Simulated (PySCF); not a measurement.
All of these have the formula C5H13P. Level of theory: PySCF 2.14.0, density-fitted response routines, TDDFT CAM-B3LYP/def2-SVPD, vertical, gas phase, core orbitals frozen in the response. Geometries: GFN2-xTB; one conformer of each isolated species. Triplets are in the Tamm–Dancoff approximation.

A. `CCPC(C)C`
B. `C=C[PH](C)(C)C`
C. `CC(C)P(C)C`

Lowest singlet levels (six at most, fewer where fewer were computed) with oscillator strengths:

1. 5.34 eV (f 0.008); 5.73 eV (f 0.029); 6.23 eV (f 0.029); 6.54 eV (f 0.074); 6.55 eV (f 0.089); 6.80 eV (f 0.016); T1 4.55 eV
2. 6.52 eV (f 0.075); 6.58 eV (f 0.092); 6.75 eV (f 0.069); 7.31 eV (f 0.208); 7.62 eV (f 0.020); 7.91 eV (f 0.025); T1 5.41 eV
3. 6.38 eV (f 0.036); 6.53 eV (f 0.111); 7.43 eV (f 0.071); 7.47 eV (f 0.048); 7.67 eV (f 0.082); 7.86 eV (f 0.005); T1 5.35 eV

Question: Match each spectrum to its molecule.

Answer: 1 = B, 2 = C, 3 = A.
- A: S1 at 6.38 eV, HOMO→LUMO (78%), HOMO→LUMO+3 (12%); Löwdin shares by element: HOMO phosphorus 61%, carbon 23% or more, hydrogen 6% or more; LUMO carbon 21% or more, phosphorus 12%, hydrogen 8% or more (atoms not listed hold the other 58%); HOMO -8.06 and LUMO 1.28 eV.
- B: S1 at 5.34 eV, HOMO→LUMO+1 (89%); Löwdin shares by element: HOMO carbon 26% or more, phosphorus 24%, hydrogen 22% or more (atoms not listed hold the other 29%); LUMO carbon 47% or more (atoms not listed hold the other 53%); HOMO -7.10 and LUMO 1.34 eV; point group Cs.
- C: S1 at 6.52 eV, HOMO→LUMO (57%), HOMO→LUMO+2 (33%); Löwdin shares by element: HOMO phosphorus 60%, carbon 30% or more; LUMO carbon 40% or more (atoms not listed hold the other 60%); HOMO -7.74 and LUMO 1.42 eV; point group Cs.
A and C have S1 within 0.14 eV of each other; their strongest listed levels stand at 6.53 eV (f 0.111) and 7.31 eV (f 0.208).

Timing: 3 timed runs behind this (TDDFT CAM-B3LYP/def2-SVPD; inputs of 19 atoms) took 38 s to 2.1 min of wall time each, on one thread of Arm Neoverse V1 (where recorded). Some hosts were shared, so the times are rough.
